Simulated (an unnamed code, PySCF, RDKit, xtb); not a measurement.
# C5H12O: a search for the lowest isomer

Only the formula C5H12O is given. Aim: find the structure of lowest free energy at 298.15 K, then its properties.

Plan: many cheap relaxations first (GFN2-xTB), then density-functional screening, relaxation at B3LYP/6-31G*, vibrations and a final energy. The numbers are computed, not measured.

4 further runs of the same task are left out: 4 set aside as unsound or not needed.

**1. Candidates**

All bonding patterns within simple valence rules are listed by program: one Lewis structure each, at most two rings and one unusual centre or charged pair. O–O, O–halogen and N–halogen bonds and N–N–N chains are not drawn. That gives 14 candidates.

```tsv
label	SMILES	spin
c051	CCOC(C)C	singlet
c086	CC(C)(C)CO	singlet
c126	CC[C@H](C)OC	singlet
c128	COCC(C)C	singlet
c145	CC(C)[C@H](C)O	singlet
c167	COC(C)(C)C	singlet
c196	CC(C)CCO	singlet
c439	CCC[C@H](C)O	singlet
c444	CCC(O)CC	singlet
c723	CCCCOC	singlet
c758	CCCCCO	singlet
c764	CC[C@H](C)CO	singlet
c771	CCC(C)(C)O	singlet
c811	CCCOCC	singlet
```

Candidates are built by distance geometry, with a force field where one applies, in up to four conformers (letters a to d).

**2. First filter: tight binding**

All 43 starts are relaxed the same way. One of them, c764c (enumerated, embedded by distance geometry and MMFF94), in full:

Input file start.xyz:

```xyz
18
c764c
C      0.636399     0.055494    -3.012164
C      0.689643    -0.784010    -1.710157
C     -0.208380    -0.124374    -0.610303
C      0.383364     1.204931    -0.094901
C     -0.339000    -1.092740     0.620229
O      0.897113    -1.333033     1.238277
H      1.110238     1.018017    -2.880197
H     -0.367384     0.171592    -3.350439
H      1.176683    -0.488973    -3.799928
H      1.717290    -0.893729    -1.352313
H      0.244802    -1.756188    -1.904651
H     -1.206305     0.081194    -0.982730
H      0.328613     1.898736    -0.925101
H     -0.208886     1.649027     0.748049
H      1.451028     1.154650     0.234380
H     -0.736545    -2.086820     0.317312
H     -1.034793    -0.675062     1.402397
H      1.474250    -1.871630     0.673551
```

The run is started by

```bash
$ xtb start.xyz --gfn 2 --opt
```

Log, cut to the lines that bear on the results:

```text
* xtb version 6.7.1
[...]
          :  # basis functions                  36          :
[...]
          :  # electrons                        38          :
[...]
          :  Hamiltonian                  GFN2-xTB          :
[...]
          :  net charge                          0          :
          :  unpaired electrons                  0          :
[...]
   *** convergence criteria satisfied after 10 iterations ***
[...]
   *** GEOMETRY OPTIMIZATION CONVERGED AFTER 16 ITERATIONS ***
[...]
   *** convergence criteria satisfied after 3 iterations ***
[...]
         ::                     SUMMARY                     ::
         :::::::::::::::::::::::::::::::::::::::::::::::::::::
         :: total energy             -20.887675315655 Eh    ::
         :: gradient norm              0.000596104850 Eh/a0 ::
         :: HOMO-LUMO gap             12.382388748860 eV    ::
         ::.................................................::
         :: SCC energy               -21.149130037180 Eh    ::
         :: -> isotropic ES            0.027034591637 Eh    ::
         :: -> anisotropic ES          0.005162039948 Eh    ::
         :: -> anisotropic XC          0.007570627520 Eh    ::
         :: -> dispersion             -0.010189384047 Eh    ::
         :: repulsion energy           0.261454721525 Eh    ::
         :: add. restraining           0.000000000000 Eh    ::
         :: total charge              -0.000000000000 e     ::
         :::::::::::::::::::::::::::::::::::::::::::::::::::::
[...]
        19        2.0000           -0.4042424             -11.0000 (HOMO)
        20                          0.0508020               1.3824 (LUMO)
[...]
          | TOTAL ENERGY              -20.887675315655 Eh   |
          | GRADIENT NORM               0.000596104850 Eh/α |
          | HOMO-LUMO GAP              12.382388748860 eV   |
           -------------------------------------------------
[...]
```

**3. Distinct minima at GFN2-xTB**

43 of the 43 relaxations converged. 43 distinct structures remain, the lowest 22 here:

```tsv
label	start	SMILES after	spin	energy (kcal/mol)
c771a	drawn	CCC(C)(C)O	singlet	0.0
c771b	drawn	CCC(C)(C)O	singlet	0.1
c086a	drawn	CC(C)(C)CO	singlet	1.3
c439a	drawn	CCC[C@H](C)O	singlet	1.4
c145b	drawn	CC(C)[C@H](C)O	singlet	1.4
c439c	drawn	CCC[C@H](C)O	singlet	2.2
c145a	drawn	CC(C)[C@H](C)O	singlet	2.7
c145c	drawn	CC(C)[C@H](C)O	singlet	2.7
c444d	drawn	CCC(O)CC	singlet	3.0
c167a	drawn	COC(C)(C)C	singlet	3.4
c439d	drawn	CCC[C@H](C)O	singlet	3.6
c196c	drawn	CC(C)CCO	singlet	3.6
c444a	drawn	CCC(O)CC	singlet	3.7
c439b	drawn	CCC[C@H](C)O	singlet	3.7
c196b	drawn	CC(C)CCO	singlet	3.8
c444c	drawn	CCC(O)CC	singlet	4.0
c196d	drawn	CC(C)CCO	singlet	4.1
c444b	drawn	CCC(O)CC	singlet	4.1
c051a	drawn	CCOC(C)C	singlet	4.2
c051b	drawn	CCOC(C)C	singlet	4.3
c764c	drawn	CC[C@H](C)CO	singlet	4.3
c764b	drawn	CC[C@H](C)CO	singlet	4.4
```

**4. Second filter: single points**

A choice of the minima (the low ones first, few conformers of a pattern, up to a cap) and the lowest that fell apart get a single point at r2SCAN-D4/def2-SVP on the tight-binding geometry, and one at HF/STO-3G for comparison. The lowest singlets are also tried as triplets at the same geometry (label ending in t). Within 25 kcal/mol but not screened, among others: c145c, c439d, c439b, c444c, c196d, c444b, c758a, c196a, c126a, c764a and 17 more. The first, c771a:

Input file input.yaml:

```yaml
basis:
  gaussian: {orbitals: def2-SVP}
crystal:
  periodic: [false, false, false]
  atoms:
    - {symbol: C, position_ang: [0.237326, -1.438340, 2.059316]}
    - {symbol: C, position_ang: [0.477664, -0.634449, 0.786199]}
    - {symbol: C, position_ang: [-0.781248, 0.099207, 0.279643]}
    - {symbol: C, position_ang: [-0.443501, 0.835137, -1.024535]}
    - {symbol: C, position_ang: [-1.309068, 1.091949, 1.314705]}
    - {symbol: O, position_ang: [-1.831757, -0.828332, 0.051003]}
    - {symbol: H, position_ang: [1.082871, -2.093305, 2.256112]}
    - {symbol: H, position_ang: [0.107598, -0.782726, 2.915794]}
    - {symbol: H, position_ang: [-0.657619, -2.046801, 1.951659]}
    - {symbol: H, position_ang: [0.814966, -1.313492, -0.003276]}
    - {symbol: H, position_ang: [1.269697, 0.097694, 0.951288]}
    - {symbol: H, position_ang: [-1.341962, 1.292984, -1.431710]}
    - {symbol: H, position_ang: [0.294513, 1.611403, -0.843083]}
    - {symbol: H, position_ang: [-0.043109, 0.142463, -1.764033]}
    - {symbol: H, position_ang: [-1.689722, 0.555377, 2.177944]}
    - {symbol: H, position_ang: [-2.126493, 1.664799, 0.885410]}
    - {symbol: H, position_ang: [-0.521082, 1.771140, 1.626635]}
    - {symbol: H, position_ang: [-1.540627, -1.460595, -0.615174]}
hamiltonian: {xc: r2scan, dispersion: d4}
scf: {lower_state_search: "off"}
```

The run is started by

```bash
$ dft run input.yaml --threads 2 --pin off --max-ram 4350MiB --events-out events.jsonl --progress --plain --runs-dir runs
```

Log, cut to the lines that bear on the results:

```text
Warning: RAYON_NUM_THREADS=2 ignored (pool sized by the plan → 2); use --threads N
Functional definition: r2SCAN
  name "r2SCAN"
[...]
1629 factors; their error is unknown
[...]
mean field -7418.25936078 eV, -272.6160032320 hartree, gradient 5.2e-6 eV, S^2 0.000000; 0 other end points of the search recorded, 0 dependent functions left out
reference -7418.25937196 eV, -272.6160036427 hartree; 25, 25 occupied and 119, 119 virtual orbitals, 1629 factors
Total energy: -7418.35844585 eV, -272.6196445411 hartree
Checks for a lower state left out: stability, starts, cluster_reference, orbital_swaps, neighbouring_geometries, increment
```

Run time: 2.9 s. Hardware: 2 threads of AMD EPYC 7R13 (Zen 3), shared host; peak memory 0.2 GiB.

Relative energies in kcal/mol, each column from its lowest structure that stays in one piece:

```tsv
label	SMILES	spin	GFN2-xTB	HF/STO-3G	r2SCAN-D4/def2-SVP
c771a	CCC(C)(C)O	singlet	0.0	2.7	0.0
c771b	CCC(C)(C)O	singlet	0.1	3.5	0.6
c145b	CC(C)[C@H](C)O	singlet	1.4	4.8	2.6
c145a	CC(C)[C@H](C)O	singlet	2.7	5.2	2.7
c439a	CCC[C@H](C)O	singlet	1.4	3.1	3.3
c086a	CC(C)(C)CO	singlet	1.3	6.1	3.6
c444a	CCC(O)CC	singlet	3.7	4.5	3.9
c444d	CCC(O)CC	singlet	3.0	5.5	4.3
c439c	CCC[C@H](C)O	singlet	2.2	4.3	4.4
c764b	CC[C@H](C)CO	singlet	4.4	7.1	6.3
c196c	CC(C)CCO	singlet	3.6	6.4	6.5
c764c	CC[C@H](C)CO	singlet	4.3	7.1	6.7
c196b	CC(C)CCO	singlet	3.8	6.5	7.5
c051a	CCOC(C)C	singlet	4.2	0.0	8.4
c051b	CCOC(C)C	singlet	4.3	1.2	9.5
c167a	COC(C)(C)C	singlet	3.4	2.5	9.9
c771at	CCC(C)(C)O	triplet	–	–	161.4
c145bt	CC(C)[C@H](C)O	triplet	–	–	167.3
```

**5. Third filter: density-functional geometries**

6 candidates are relaxed at B3LYP/6-31G* (chosen among the lowest in one piece). The first, c771a:

Input file input.yaml:

```yaml
crystal:
  periodic: [false, false, false]
  atoms:
    - symbol: C
      position_ang: [0.237326, -1.438340, 2.059316]
    - symbol: C
      position_ang: [0.477664, -0.634449, 0.786199]
    - symbol: C
      position_ang: [-0.781248, 0.099207, 0.279643]
    - symbol: C
      position_ang: [-0.443501, 0.835137, -1.024535]
    - symbol: C
      position_ang: [-1.309068, 1.091949, 1.314705]
    - symbol: O
      position_ang: [-1.831757, -0.828332, 0.051003]
    - symbol: H
      position_ang: [1.082871, -2.093305, 2.256112]
    - symbol: H
      position_ang: [0.107598, -0.782726, 2.915794]
    - symbol: H
      position_ang: [-0.657619, -2.046801, 1.951659]
    - symbol: H
      position_ang: [0.814966, -1.313492, -0.003276]
    - symbol: H
      position_ang: [1.269697, 0.097694, 0.951288]
    - symbol: H
      position_ang: [-1.341962, 1.292984, -1.431710]
    - symbol: H
      position_ang: [0.294513, 1.611403, -0.843083]
    - symbol: H
      position_ang: [-0.043109, 0.142463, -1.764033]
    - symbol: H
      position_ang: [-1.689722, 0.555377, 2.177944]
    - symbol: H
      position_ang: [-2.126493, 1.664799, 0.885410]
    - symbol: H
      position_ang: [-0.521082, 1.771140, 1.626635]
    - symbol: H
      position_ang: [-1.540627, -1.460595, -0.615174]
basis:
  gaussian: {orbitals: 6-31G_st_-spherical.json}
hamiltonian: {xc: {name: B3LYP}}
scf: {lower_state_search: off}
relax: {f_tol: 0.003}
```

The basis set 6-31G* is read from a file made from the Basis Set Exchange's data (not shown).

The run is started by

```bash
$ dft run input.yaml --threads 2 --pin off --max-ram 4350MiB --events-out events.jsonl --progress --plain --runs-dir runs
```

Log, cut to the lines that bear on the results:

```text
Warning: RAYON_NUM_THREADS=2 ignored (pool sized by the plan → 2); use --threads N
[...]
Functional definition: B3LYP
  name "B3LYP"
[...]
1380 factors; integrals over basis functions are off by at most 3.9e-4 eV
[...]
mean field -7428.08669206 eV, -272.9771509954 hartree, gradient 7.6e-6 eV, S^2 0.000000; 0 other end points of the search recorded, 0 dependent functions left out
[...]
Atom 14 at    -1.656390     0.583671     2.212590 Å, force     0.000105     0.000143     0.000171 eV/Å
Atom 15 at    -2.182303     1.640493     0.895392 Å, force    -0.000261    -0.000549     0.000196 eV/Å
Atom 16 at    -0.558157     1.837609     1.592128 Å, force     0.000257    -0.000120    -0.000412 eV/Å
Atom 17 at    -1.558985    -1.429729    -0.641570 Å, force     0.000056     0.000637     0.002501 eV/Å
Dipole moment:     0.264681    -0.002152    -0.149386 e Å
Checks for a lower state left out: stability, starts, cluster_reference, orbital_swaps, neighbouring_geometries, increment
```

It took 18 s on 2 threads of AMD EPYC 7R13 (Zen 3), shared host; peak memory 0.25 GiB.

Energy change by step (eV): 0.0000, -0.0322, -0.0366, -0.0375, -0.0376, -0.0377.

After the run. Some bond lengths: C1–C2 1.532 Å, C2–C3 1.547 Å, C3–C4 1.537 Å, C3–C5 1.532 Å, C3–O6 1.439 Å, C1–H7 1.096 Å, C1–H8 1.095 Å, C1–H9 1.095 Å, C2–H10 1.101 Å, C2–H11 1.099 Å, C4–H12 1.095 Å, C4–H13 1.096 Å, C4–H14 1.098 Å, C5–H15 1.094 Å, C5–H16 1.095 Å, C5–H17 1.096 Å. Some angles: C1–C2–C3 115.1°, C2–C3–C4 109.9°, C2–C3–C5 112.3°, C2–C3–O6 110.0°, C4–C3–C5 110.3°, C4–C3–O6 109.3°, C5–C3–O6 104.9°, C1–C2–H10 109.1°, C1–C2–H11 110.1°, C3–C2–H10 107.5°.

**6. The relaxed candidates**

```tsv
label	spin	r2SCAN-D4/def2-SVP (kcal/mol)	B3LYP/6-31G*, relaxed (kcal/mol)	time
c771a	singlet	0.0	0.0	18 s
c771b	singlet	0.6	0.5	17 s
c439a	singlet	3.3	1.4	18 s
c145b	singlet	2.6	2.2	26 s
c145a	singlet	2.7	2.5	26 s
c086a	singlet	3.6	3.8	22 s
```

c771a: Some bond lengths: C1–C2 1.532 Å, C2–C3 1.547 Å, C3–C4 1.537 Å, C3–C5 1.532 Å, C3–O6 1.439 Å, C1–H7 1.096 Å, C1–H8 1.095 Å, C1–H9 1.095 Å, C2–H10 1.101 Å, C2–H11 1.099 Å, C4–H12 1.095 Å, C4–H13 1.096 Å, C4–H14 1.098 Å, C5–H15 1.094 Å, C5–H16 1.095 Å, C5–H17 1.096 Å. Some angles: C1–C2–C3 115.1°, C2–C3–C4 109.9°, C2–C3–C5 112.3°, C2–C3–O6 110.0°, C4–C3–C5 110.3°, C4–C3–O6 109.3°, C5–C3–O6 104.9°, C1–C2–H10 109.1°, C1–C2–H11 110.1°, C3–C2–H10 107.5°.

c771b: Some bond lengths: C1–C2 1.532 Å, C2–C3 1.541 Å, C3–C4 1.537 Å, C3–C5 1.537 Å, C3–O6 1.439 Å, C1–H7 1.096 Å, C1–H8 1.096 Å, C1–H9 1.096 Å, C2–H10 1.097 Å, C2–H11 1.097 Å, C4–H12 1.098 Å, C4–H13 1.095 Å, C4–H14 1.095 Å, C5–H15 1.095 Å, C5–H16 1.095 Å, C5–H17 1.098 Å. Some angles: C1–C2–C3 116.3°, C2–C3–C4 112.0°, C2–C3–C5 112.0°, C2–C3–O6 103.4°, C4–C3–C5 110.9°, C4–C3–O6 109.1°, C5–C3–O6 109.1°, C1–C2–H10 109.7°, C1–C2–H11 109.7°, C3–C2–H10 107.2°.

c439a: Some bond lengths: C1–C2 1.532 Å, C2–C3 1.533 Å, C3–C4 1.536 Å, C4–C5 1.530 Å, C4–O6 1.432 Å, C1–H7 1.097 Å, C1–H8 1.096 Å, C1–H9 1.097 Å, C2–H10 1.099 Å, C2–H11 1.096 Å, C3–H12 1.103 Å, C3–H13 1.100 Å, C4–H14 1.098 Å, C5–H15 1.095 Å, C5–H16 1.096 Å, C5–H17 1.099 Å. Some angles: C1–C2–C3 113.1°, C2–C3–C4 113.7°, C3–C4–C5 112.5°, C3–C4–O6 111.5°, C5–C4–O6 110.9°, C1–C2–H10 109.5°, C1–C2–H11 110.2°, C3–C2–H10 109.0°, C3–C2–H11 108.7°, C2–C1–H7 111.2°.

c145b: Some bond lengths: C1–C2 1.536 Å, C2–C3 1.537 Å, C2–C4 1.549 Å, C4–C5 1.531 Å, C4–O6 1.431 Å, C1–H7 1.095 Å, C1–H8 1.097 Å, C1–H9 1.096 Å, C2–H10 1.101 Å, C3–H11 1.098 Å, C3–H12 1.096 Å, C3–H13 1.096 Å, C4–H14 1.097 Å, C5–H15 1.096 Å, C5–H16 1.098 Å, C5–H17 1.095 Å. Some angles: C1–C2–C3 110.7°, C1–C2–C4 110.3°, C3–C2–C4 112.9°, C2–C4–C5 114.1°, C2–C4–O6 111.9°, C5–C4–O6 110.9°, C1–C2–H10 108.3°, C3–C2–H10 107.9°, C4–C2–H10 106.5°, C2–C1–H7 110.3°.

**7. Vibrations and thermal terms**

The lowest few in one piece go on as finalists (c145a, c086a drop out). Harmonic vibrations at B3LYP/6-31G* test each finalist and give the zero-point energy and the thermal terms. The first, c771a:

Input file input.yaml:

```yaml
basis:
  gaussian: {orbitals: 6-31G_st_-spherical.json}
crystal:
  periodic: [false, false, false]
  atoms:
    - symbol: C
      position_ang: [0.248548, -1.464182, 2.072701]
    - symbol: C
      position_ang: [0.471611, -0.643137, 0.798614]
    - symbol: C
      position_ang: [-0.774329, 0.113702, 0.279809]
    - symbol: C
      position_ang: [-0.436799, 0.839601, -1.032090]
    - symbol: C
      position_ang: [-1.322499, 1.104777, 1.310862]
    - symbol: O
      position_ang: [-1.851132, -0.812210, 0.048664]
    - symbol: H
      position_ang: [1.126721, -2.080535, 2.295639]
    - symbol: H
      position_ang: [0.066699, -0.824655, 2.943271]
    - symbol: H
      position_ang: [-0.616016, -2.125302, 1.956160]
    - symbol: H
      position_ang: [0.811589, -1.313427, -0.006130]
    - symbol: H
      position_ang: [1.286849, 0.077372, 0.951756]
    - symbol: H
      position_ang: [-1.329528, 1.330770, -1.433283]
    - symbol: H
      position_ang: [0.340848, 1.598149, -0.884269]
    - symbol: H
      position_ang: [-0.068278, 0.131145, -1.786346]
    - symbol: H
      position_ang: [-1.656390, 0.583671, 2.212590]
    - symbol: H
      position_ang: [-2.182303, 1.640493, 0.895392]
    - symbol: H
      position_ang: [-0.558157, 1.837609, 1.592128]
    - symbol: H
      position_ang: [-1.558985, -1.429729, -0.641570]
hamiltonian: {xc: {name: B3LYP}}
scf: {lower_state_search: "off"}
phonons: {}
```

The basis set 6-31G* is read from a file made from the Basis Set Exchange's data (not shown).

The run is started by

```bash
$ dft run input.yaml --threads 2 --pin off --max-ram 4350MiB --events-out events.jsonl --progress --plain --runs-dir runs
```

Log, cut to the lines that bear on the results:

```text
Warning: RAYON_NUM_THREADS=2 ignored (pool sized by the plan → 2); use --threads N
Functional definition: B3LYP
  name "B3LYP"
[...]
1377 factors; integrals over basis functions are off by at most 4.1e-4 eV
[...]
mean field -7428.12433559 eV, -272.9785343694 hartree, gradient 8.5e-6 eV, S^2 0.000000; 0 other end points of the search recorded, 0 dependent functions left out
[...]
Atom 15 at    -2.182303     1.640493     0.895392 Å, force    -0.000267    -0.000497     0.000229 eV/Å
Atom 16 at    -0.558157     1.837609     1.592128 Å, force     0.000298    -0.000177    -0.000556 eV/Å
Atom 17 at    -1.558985    -1.429729    -0.641570 Å, force     0.000401     0.000969     0.002586 eV/Å
Dipole moment:     0.264683    -0.002149    -0.149388 e Å
[...]
Checks for a lower state left out: stability, starts, cluster_reference, orbital_swaps, neighbouring_geometries, increment
```

Run time: 4.3 min. Hardware: 2 threads of AMD EPYC 7R13 (Zen 3), shared host; peak memory 0.25 GiB.

**8. Thermal terms of the finalists**

At 298.15 K and 1 atm, ideal gas, rigid rotor and harmonic oscillator:

```tsv
label	SMILES	spin	point group	lowest mode (cm⁻¹)	zero-point (kcal/mol)	G − E (kcal/mol)
c771a	CCC(C)(C)O	singlet	C1	111	103.6	83.7
c771b	CCC(C)(C)O	singlet	Cs	85	103.6	84.0
c439a	CCC[C@H](C)O	singlet	C1	86	104.0	83.6
c145b	CC(C)[C@H](C)O	singlet	C1	77	103.9	83.8
```

Chiral structures get −RT ln 2 for their mirror image.

**9. The final energy**

Single points at CCSD(T)/def2-SVP + MP2/def2-TZVPP - MP2/def2-SVP on the refined geometries decide the order.

c771a, CCSD(T)/def2-SVP:

Input file input.yaml:

```yaml
crystal:
  periodic: [false, false, false]
  atoms:
    - {symbol: C, position_ang: [0.248548, -1.464182, 2.072701]}
    - {symbol: C, position_ang: [0.471611, -0.643137, 0.798614]}
    - {symbol: C, position_ang: [-0.774329, 0.113702, 0.279809]}
    - {symbol: C, position_ang: [-0.436799, 0.839601, -1.032090]}
    - {symbol: C, position_ang: [-1.322499, 1.104777, 1.310862]}
    - {symbol: O, position_ang: [-1.851132, -0.812210, 0.048664]}
    - {symbol: H, position_ang: [1.126721, -2.080535, 2.295639]}
    - {symbol: H, position_ang: [0.066699, -0.824655, 2.943271]}
    - {symbol: H, position_ang: [-0.616016, -2.125302, 1.956160]}
    - {symbol: H, position_ang: [0.811589, -1.313427, -0.006130]}
    - {symbol: H, position_ang: [1.286849, 0.077372, 0.951756]}
    - {symbol: H, position_ang: [-1.329528, 1.330770, -1.433283]}
    - {symbol: H, position_ang: [0.340848, 1.598149, -0.884269]}
    - {symbol: H, position_ang: [-0.068278, 0.131145, -1.786346]}
    - {symbol: H, position_ang: [-1.656390, 0.583671, 2.212590]}
    - {symbol: H, position_ang: [-2.182303, 1.640493, 0.895392]}
    - {symbol: H, position_ang: [-0.558157, 1.837609, 1.592128]}
    - {symbol: H, position_ang: [-1.558985, -1.429729, -0.641570]}
basis:
  gaussian:
    orbitals: def2-SVP
correlation:
  method: ccsd_t
  frozen_orbitals: {O: 1, H: 0, C: 1}
```

The run is started by

```bash
$ dft run input.yaml --threads 2 --pin off --max-ram 4350MiB --events-out events.jsonl --progress --plain --runs-dir runs
```

Log, cut to the lines that bear on the results:

```text
Warning: RAYON_NUM_THREADS=2 ignored (pool sized by the plan → 2); use --threads N
Functional definition: HF
  name "HF"
[...]
1482 factors; integrals over basis functions are off by at most 1.5e-3 eV
[...]
mean field -7374.10585812 eV, -270.9933919374 hartree, gradient 1.5e-6 eV, S^2 0.000000; 0 other end points of the search recorded, 0 dependent functions left out
6 core orbitals not correlated: weight in the atoms' cores, before any rotation towards them, 1.000 or more for the frozen orbitals, at most 0.000 for the correlated occupied ones
reference -7374.10585812 eV, -270.9933919374 hartree; 19, 19 occupied and 119, 119 virtual orbitals, 1482 factors
second order -24.94403468 eV of doubles, -0.00000000 eV of singles
cycle   1  -26.18855703 eV  change    -1.2e0 eV  update   9.7e-2
[...]
cycle   8  -26.94535669 eV  change    1.0e-5 eV  update   3.2e-5
perturbative correction -0.77327969 eV, -0.0284175046 hartree
Total energy: -7401.82449451 eV, -272.0120330363 hartree
```

Run time: 41 s. Hardware: 2 threads of AMD EPYC 7R13 (Zen 3), shared host; peak memory 1.3 GiB.

**10. c771a at MP2/def2-TZVPP**

Input file input.yaml:

```yaml
crystal:
  periodic: [false, false, false]
  atoms:
    - symbol: C
      position_ang: [0.248548, -1.464182, 2.072701]
    - symbol: C
      position_ang: [0.471611, -0.643137, 0.798614]
    - symbol: C
      position_ang: [-0.774329, 0.113702, 0.279809]
    - symbol: C
      position_ang: [-0.436799, 0.839601, -1.032090]
    - symbol: C
      position_ang: [-1.322499, 1.104777, 1.310862]
    - symbol: O
      position_ang: [-1.851132, -0.812210, 0.048664]
    - symbol: H
      position_ang: [1.126721, -2.080535, 2.295639]
    - symbol: H
      position_ang: [0.066699, -0.824655, 2.943271]
    - symbol: H
      position_ang: [-0.616016, -2.125302, 1.956160]
    - symbol: H
      position_ang: [0.811589, -1.313427, -0.006130]
    - symbol: H
      position_ang: [1.286849, 0.077372, 0.951756]
    - symbol: H
      position_ang: [-1.329528, 1.330770, -1.433283]
    - symbol: H
      position_ang: [0.340848, 1.598149, -0.884269]
    - symbol: H
      position_ang: [-0.068278, 0.131145, -1.786346]
    - symbol: H
      position_ang: [-1.656390, 0.583671, 2.212590]
    - symbol: H
      position_ang: [-2.182303, 1.640493, 0.895392]
    - symbol: H
      position_ang: [-0.558157, 1.837609, 1.592128]
    - symbol: H
      position_ang: [-1.558985, -1.429729, -0.641570]
basis:
  gaussian: {orbitals: def2-TZVPP}
correlation: {method: mp2, frozen_orbitals: {O: 1, H: 0, C: 1}}
total_charge: 0
```

The run is started by

```bash
$ dft run input.yaml --threads 2 --pin off --max-ram 4350MiB --events-out events.jsonl --progress --plain --runs-dir runs
```

Log, cut to the lines that bear on the results:

```text
Warning: RAYON_NUM_THREADS=2 ignored (pool sized by the plan → 2); use --threads N
Functional definition: HF
  name "HF"
[...]
2068 factors; integrals over basis functions are off by at most 9.2e-4 eV
[...]
mean field -7382.40372684 eV, -271.2983329885 hartree, gradient 2.7e-6 eV, S^2 0.000000; 0 other end points of the search recorded, 0 dependent functions left out
6 core orbitals not correlated: weight in the atoms' cores, before any rotation towards them, 1.000 or more for the frozen orbitals, at most 0.000 for the correlated occupied ones
reference -7382.40372684 eV, -271.2983329885 hartree; 19, 19 occupied and 329, 329 virtual orbitals, 2068 factors
second order -30.73731159 eV of doubles, -0.00000000 eV of singles
Total energy: -7413.14103844 eV, -272.4279083551 hartree
```

It took 13 s on 2 threads of AMD EPYC 7R13 (Zen 3), shared host; peak memory 1.3 GiB.

[end of part 1 of 2]
